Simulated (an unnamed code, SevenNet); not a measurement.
For chalcopyrite ZnSnP2, the machine-learned potential SevenNet-l3i5 (trained on PBE and PBE+U data) gives:

- equilibrium lattice constant a = 5.704 Å
- c axis length = 11.456 Å
- bulk modulus = 61.3 GPa

What does r²SCAN+SOC (plane waves, PAW; the unnamed code) give for the same quantities?


- lattice constant a: 5.650 Å (shrinks by 0.9 %)
- lattice parameter c: 11.324 Å (shrinks by 1.2 %)
- bulk modulus: 73.6 GPa (goes up by 20 %)

Changes are worked out from the printed values.

Unless a cell is named, each level is at its own relaxed cell (SevenNet-l3i5 23.30, r²SCAN+SOC 22.59 Å³/atom).

Caveats: the relaxation could not lower the start's symmetry, so the cell can be a saddle point above a distorted one (SevenNet-l3i5, r²SCAN+SOC). The unnamed code's density-functional and Hartree–Fock values are scalar-relativistic unless marked +SOC, with PAW data made under PBE.
